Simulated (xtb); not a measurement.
xtb input (GFN2-xTB):

```bash
xtb mol.xyz --gfn 2 --sp --chrg 0 --uhf 0
```
mol.xyz:
```
2

Si    -0.00000000    -0.00000000    -0.55023073
O      0.00000000     0.00000000     0.96290378
```

End of the output:

```
         :::::::::::::::::::::::::::::::::::::::::::::::::::::
         ::                     SUMMARY                     ::
         :::::::::::::::::::::::::::::::::::::::::::::::::::::
         :: total energy              -5.812706081183 Eh    ::
         :: gradient norm              0.008710200093 Eh/a0 ::
         :: HOMO-LUMO gap              4.063416474328 eV    ::
         ::.................................................::
         :: SCC energy                -5.847438927855 Eh    ::
         :: -> isotropic ES            0.027514478223 Eh    ::
         :: -> anisotropic ES          0.009368986544 Eh    ::
         :: -> anisotropic XC         -0.017016556060 Eh    ::
         :: -> dispersion             -0.000516496587 Eh    ::
         :: repulsion energy           0.034732846672 Eh    ::
         :: add. restraining           0.000000000000 Eh    ::
         :: total charge               0.000000000000 e     ::
         :::::::::::::::::::::::::::::::::::::::::::::::::::::

           -------------------------------------------------
          |                Property Printout                |
           -------------------------------------------------

    * Orbital Energies and Occupations

         #    Occupation            Energy/Eh            Energy/eV
      -------------------------------------------------------------
         1        2.0000           -0.6912155             -18.8089
         2        2.0000           -0.5233274             -14.2405
         3        2.0000           -0.4370004             -11.8914
         4        2.0000           -0.4370004             -11.8914
         5        2.0000           -0.3804822             -10.3534 (HOMO)
         6                         -0.2311544              -6.2900 (LUMO)
         7                         -0.2311544              -6.2900
         8                         -0.0934514              -2.5429
         9                         -0.0301092              -0.8193
        10                         -0.0301092              -0.8193
        11                          0.0844134               2.2970
        12                          0.0844134               2.2970
        13                          0.9395144              25.5655
      -------------------------------------------------------------
                  HL-Gap            0.1493278 Eh            4.0634 eV
             Fermi-level           -0.3058183 Eh           -8.3217 eV
Note: The following floating-point exceptions are signalling: IEEE_DENORMAL
normal termination of xtb

     #   Z          covCN         q      C6AA      α(0)
     1  14 Si       0.771     0.403   224.349    32.551
     2   8 O        0.771    -0.403    21.784     6.256

 Mol. C6AA /au·bohr⁶  :        371.148857
 Mol. C8AA /au·bohr⁸  :      21236.244864
 Mol. α(0) /au        :         38.806514

Wiberg/Mayer (AO) data.
largest (>0.10) Wiberg bond orders for each atom

 ---------------------------------------------------------------------------
     #   Z sym  total        # sym  WBO       # sym  WBO       # sym  WBO
 ---------------------------------------------------------------------------
     1  14 Si   2.335 --     2 O    2.335
     2   8 O    2.335 --     1 Si   2.335
 ---------------------------------------------------------------------------

Topologies differ in total number of bonds
Writing topology from bond orders to xtbtopo.mol

molecular dipole:
                 x           y           z       tot (Debye)
 q only:        0.000       0.000      -1.153
   full:       -0.000      -0.000      -1.210       3.076
molecular quadrupole (traceless):
                xx          xy          yy          xz          yz          zz
 q only:        0.450       0.000       0.450       0.000       0.000      -0.899
  q+dip:        0.326       0.000       0.326      -0.000      -0.000      -0.653
   full:        2.281      -0.000       2.281      -0.000      -0.000      -4.563

           -------------------------------------------------
          | TOTAL ENERGY               -5.812706081183 Eh   |
          | GRADIENT NORM               0.008710200093 Eh/α |
          | HOMO-LUMO GAP               4.063416474328 eV   |
           -------------------------------------------------

------------------------------------------------------------------------
------------------------------------------------------------------------
 total:
 SCF:
```
